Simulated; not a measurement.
## Worked example: the step energy

An elementary step of C2H5FO, closed shell (C₂H₅FO (OCCF) → C₂H₃F (C=CF) + H₂O; O–C, C–H broken or loosened, O–H formed or tightened). “Start” and “end” are the PBE0-D4/def2-TZVP structures reached by relaxing down either side of its saddle point, with the molecules still in contact.

Basis: def2-TZVPP and def2-QZVPP; cores frozen in the correlated methods.

Energies in eV:

| quantity | end | start |
| --- | --- | --- |
| Hartree–Fock, triple zeta (X = 3) | -6885.15346 | -6885.60705 |
| Hartree–Fock, quadruple zeta (X = 4) | -6885.48369 | -6885.92913 |
| MP2 correlation, X = 3 | -22.76969 | -22.72469 |
| MP2 correlation, X = 4 | -24.58620 | -24.53487 |
| CCSD(T) correlation, X = 3 | -24.27088 | -24.21361 |

Question: Work out the step energy at the basis limit: extrapolate Hartree–Fock as E(X) = E∞ + A exp(−7.88 √X) and the MP2 correlation as E(X) = E∞ + B X^−2.97 (the exponents that Neese and Valeev fitted for def2-TZVPP and QZVPP), then add CCSD(T) − MP2 in triple zeta.

Answer: Each step is linear, so take the differences first (end − start): Hartree–Fock 0.45359 (X = 3) and 0.44544 (X = 4); MP2 correlation -0.04500 and -0.05133; CCSD(T) correlation -0.05727.
Two points give E∞ = E(4) + w [E(4) − E(3)], with w = 1/(exp(7.88 (2 − √3)) − 1) = 0.1377 for Hartree–Fock and w = 1/((4/3)^2.97 − 1) = 0.7407 for the correlation.
Hartree–Fock: 0.44544 + 0.1377 × (-0.00815) = 0.4443 eV.
MP2 correlation: -0.05133 + 0.7407 × (-0.00633) = -0.0560 eV.
CCSD(T) − MP2: -0.05727 − (-0.04500) = -0.0123 eV.
Sum: 0.4443 + (-0.0560) + (-0.0123) = 0.3760 eV, or 8.67 kcal/mol. Plain CCSD(T) in triple zeta gives 0.3963 eV, so the larger basis shifts the result by -0.0203 eV.

No T1 diagnostic of these runs exceeds 0.018.

For scale, one of the runs: CCSD(T)/def2-TZVPP, 194 basis functions (an equivalent command: `dft run in.yaml --threads 4`). Time: 49 s of wall clock on 4 CPU threads; the host was shared. Peak host memory: 2.4 GiB.
